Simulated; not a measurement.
Relaxation of ammonia (intended: SMILES N; all coordinates scaled by 0.88). Method: frozen-core MP2/6-31G*, restricted.

Input:
```yaml
crystal:
  periodic: [false, false, false]
  atoms:
    - { symbol: N, position_ang: [0.0026, -0.0026, 0.2429] }
    - { symbol: H, position_ang: [-0.4988, -0.6636, -0.0828] }
    - { symbol: H, position_ang: [-0.3274, 0.7645, -0.0687] }
    - { symbol: H, position_ang: [0.8235, -0.0983, -0.0913] }
basis:
  gaussian: { orbitals: "6-31G*" }
correlation:
  method: mp2
scf:
  omitted_lower_state_checks: [cluster_reference, increment]
magnetization:
  spin_polarized: false
relax:
  f_tol: 0.004
  max_steps: 150
  escape_saddle: false
```

Output:

```
[...]
these checks for a lower state are left out or cut short: cluster_reference, increment
integrals: 0.00 GiB planned
258 factors; integrals over basis functions are off by at most 2.9e-4 eV
mean field: 0.04 GiB planned
mean field evaluation 1: about -1526.0369 eV, gradient 3.0e1 eV
mean field evaluation 2: about -1526.0363 eV, gradient 3.0e1 eV
mean field evaluation 4: about -1527.6913 eV, gradient 1.5e0 eV
mean field evaluation 8: about -1527.6975 eV, gradient 1.2e-5 eV
mean field -1527.69748945 eV, -56.1418472269 hartree, gradient 1.7e-6 eV, S^2 0.000000; 0 other end points of the search recorded, 0 dependent functions left out
1 core orbitals not correlated
reference -1527.69748945 eV, -56.1418472269 hartree; 4, 4 occupied and 16, 16 virtual orbitals, 258 factors
densities: 0.04 GiB planned
second order -4.40770302 eV of doubles, -0.00000000 eV of singles
the calculation of the forces begins
relax step   1: F+E_penalty+E_count = -1532.10519247 eV  Δ(F+E_penalty+E_count) = +0.000e0 eV  max|allowed force component| = 8.182e0 eV/Å  Δτ_max = 0.0000 Å  (31 SCF iters, accepted)
these checks for a lower state are left out or cut short: starts, cluster_reference, orbital_swaps, neighbouring_geometries, increment
integrals: 0.00 GiB planned
258 factors; integrals over basis functions are off by at most 4.0e-4 eV
mean field: 0.04 GiB planned
mean field evaluation 16: about -1528.8478 eV, gradient 4.7e-5 eV
mean field -1528.84732646 eV, -56.1841029575 hartree, gradient 4.2e-6 eV, S^2 0.000000; 0 other end points of the search recorded, 0 dependent functions left out
1 core orbitals not correlated
reference -1528.84732646 eV, -56.1841029575 hartree; 4, 4 occupied and 16, 16 virtual orbitals, 258 factors
densities: 0.04 GiB planned
second order -4.59258591 eV of doubles, -0.00000000 eV of singles
the calculation of the forces begins
relax step   2: F+E_penalty+E_count = -1533.43991237 eV  Δ(F+E_penalty+E_count) = -1.335e0 eV  max|allowed force component| = 1.221e0 eV/Å  Δτ_max = 0.1020 Å  (34 SCF iters, accepted)
these checks for a lower state are left out or cut short: starts, cluster_reference, orbital_swaps, neighbouring_geometries, increment
integrals: 0.00 GiB planned
258 factors; integrals over basis functions are off by at most 4.2e-4 eV
mean field: 0.04 GiB planned
mean field -1528.84821442 eV, -56.1841355893 hartree, gradient 4.5e-6 eV, S^2 0.000000; 0 other end points of the search recorded, 0 dependent functions left out
1 core orbitals not correlated
reference -1528.84821442 eV, -56.1841355893 hartree; 4, 4 occupied and 16, 16 virtual orbitals, 258 factors
densities: 0.04 GiB planned
second order -4.62195293 eV of doubles, -0.00000000 eV of singles
the calculation of the forces begins
relax step   3: F+E_penalty+E_count = -1533.47016734 eV  Δ(F+E_penalty+E_count) = -3.025e-2 eV  max|allowed force component| = 4.945e-1 eV/Å  Δτ_max = 0.0116 Å  (27 SCF iters, accepted)
these checks for a lower state are left out or cut short: starts, cluster_reference, orbital_swaps, neighbouring_geometries, increment
integrals: 0.00 GiB planned
258 factors; integrals over basis functions are off by at most 4.2e-4 eV
mean field: 0.04 GiB planned
mean field evaluation 32: about -1528.8435 eV, gradient 1.9e-6 eV
mean field -1528.84350586 eV, -56.1839625531 hartree, gradient 4.4e-6 eV, S^2 0.000000; 0 other end points of the search recorded, 0 dependent functions left out
1 core orbitals not correlated
reference -1528.84350586 eV, -56.1839625531 hartree; 4, 4 occupied and 16, 16 virtual orbitals, 258 factors
densities: 0.04 GiB planned
second order -4.63240319 eV of doubles, -0.00000000 eV of singles
the calculation of the forces begins
relax step   4: F+E_penalty+E_count = -1533.47590906 eV  Δ(F+E_penalty+E_count) = -5.742e-3 eV  max|allowed force component| = 9.085e-2 eV/Å  Δτ_max = 0.0199 Å  (27 SCF iters, accepted)
these checks for a lower state are left out or cut short: starts, cluster_reference, orbital_swaps, neighbouring_geometries, increment
integrals: 0.00 GiB planned
258 factors; integrals over basis functions are off by at most 4.2e-4 eV
mean field: 0.04 GiB planned
mean field -1528.83958715 eV, -56.1838185432 hartree, gradient 4.7e-6 eV, S^2 0.000000; 0 other end points of the search recorded, 0 dependent functions left out
1 core orbitals not correlated
reference -1528.83958715 eV, -56.1838185432 hartree; 4, 4 occupied and 16, 16 virtual orbitals, 258 factors
densities: 0.04 GiB planned
second order -4.63663131 eV of doubles, -0.00000000 eV of singles
the calculation of the forces begins
relax step   5: F+E_penalty+E_count = -1533.47621846 eV  Δ(F+E_penalty+E_count) = -3.094e-4 eV  max|allowed force component| = 1.992e-3 eV/Å  Δτ_max = 0.0020 Å  (28 SCF iters, accepted)
these checks for a lower state are left out or cut short: cluster_reference, increment
integrals: 0.00 GiB planned
258 factors; integrals over basis functions are off by at most 4.2e-4 eV
mean field: 0.04 GiB planned
mean field -1528.83958715 eV, -56.1838185432 hartree, gradient 4.7e-6 eV, S^2 0.000000; 1 other end points of the search recorded, 0 dependent functions left out
1 core orbitals not correlated
reference -1528.83958715 eV, -56.1838185432 hartree; 4, 4 occupied and 16, 16 virtual orbitals, 258 factors
densities: 0.04 GiB planned
second order -4.63663131 eV of doubles, -0.00000000 eV of singles
the calculation of the forces begins
Total energy: -1533.47621846 eV, -56.3542116010 hartree
Atom 0 at     0.003237    -0.003256     0.291464 Å, force     0.000020    -0.000083    -0.001382 eV/Å
Atom 1 at    -0.564831    -0.751025    -0.099222 Å, force     0.001139     0.001684     0.000482 eV/Å
Atom 2 at    -0.370537     0.865265    -0.083317 Å, force     0.000833    -0.001942     0.000400 eV/Å
Atom 3 at     0.932031    -0.110984    -0.108824 Å, force    -0.001992     0.000342     0.000499 eV/Å
Dipole moment:    -0.004581     0.004574    -0.409161 e Å
Checks for a lower state left out: cluster_reference, increment
```

Vibrations at the relaxed geometry, end of the output:

```
1 core orbitals not correlated
reference -1528.83911269 eV, -56.1838011068 hartree; 4, 4 occupied and 16, 16 virtual orbitals, 258 factors
densities: 0.04 GiB planned
second order -4.63708407 eV of doubles, -0.00000000 eV of singles
the calculation of the forces begins
Total energy: -1533.47621844 eV, -56.3542116003 hartree
Atom 0 at     0.003237    -0.003256     0.291463 Å, force     0.000025    -0.000080    -0.001383 eV/Å
Atom 1 at    -0.564831    -0.751025    -0.099222 Å, force     0.001137     0.001682     0.000481 eV/Å
Atom 2 at    -0.370537     0.865265    -0.083317 Å, force     0.000834    -0.001944     0.000401 eV/Å
Atom 3 at     0.932031    -0.110984    -0.108824 Å, force    -0.001996     0.000342     0.000501 eV/Å
Dipole moment:    -0.004580     0.004574    -0.409161 e Å
Vibrations: 1162.08 1754.91 1754.91 3501.71 3657.61 3657.64 cm⁻¹, zero-point energy 0.960187 eV
Checks for a lower state left out: cluster_reference, increment
```

Outcome: the intended bonds are there; minimum. Bonds are judged by distance (1.2 times the sum of covalent radii, 1.32 for bridging hydrogen, 1.5 where pieces are held stiffly; atoms across a flat four-ring of two O, N, S or halogen bridges, and doubly bridged s-block atoms, are not joined).
